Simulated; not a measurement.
We consider rock-salt MgSe, described by r²SCAN (plane waves, PAW).

Run with plane-wave cutoff 600 eV, 12×12×12 k mesh, scalar-relativistic PAW data made under PBE.

Computed at the level's own relaxed cell.

**Question.** What does this level give for the Young modulus, elastic constant C44, Voigt–Reuss–Hill shear modulus (Hill average), elastic constant C11 and elastic constant C12?

**Answer.** 
- Young modulus: 113 GPa
- elastic constant C44: 48.4 GPa
- Voigt–Reuss–Hill shear modulus (Hill average): 46.5 GPa
- elastic constant C11: 125 GPa
- elastic constant C12: 37.0 GPa

Elastic constants are with the ions relaxed.

Static lattice: no zero-point or thermal effects.

The program is a first-principles code.
